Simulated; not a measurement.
# Width of the whole s-p valence band of diamond-structure Ge at several levels of theory

No measured value is used here.

```
level (code)                              value (eV)  cell (Å³/atom)
----------------------------------------  ----------  --------------
LDA                                   12.82           22.64
BLYP                                  12.79           22.64
PBE                                   12.77           22.64
PBEsol                                12.79           22.64
RPBE                                  12.74           22.64
PBE-D4                                12.63           23.08
PBEsol-D3(BJ)                         12.93           22.24
r²SCAN                                13.30           22.64
r²SCAN+rVV10                          13.32           22.60
dielectric-dependent PBE hybrid       13.03           22.64
r²SCANh                               13.82           22.64
Hartree–Fock                          17.93           22.64
```

Widths are read from band energies on the run's k points.  The dielectric-dependent PBE hybrid took an exact-exchange fraction of 0.043 (1/ε∞ as computed). Values are at the measured cell; PBE-D4 at the level's own equilibrium cell; PBEsol-D3(BJ) at the level's own relaxed cell; r²SCAN+rVV10 at the level's own equilibrium cell; r²SCANh at the level's own relaxed cell. Cutoffs and k meshes differ between the levels. The program's density-functional and Hartree–Fock values are scalar-relativistic unless marked +SOC, with PAW data made under PBE.

The program is a quantum-chemistry and plane-wave code.
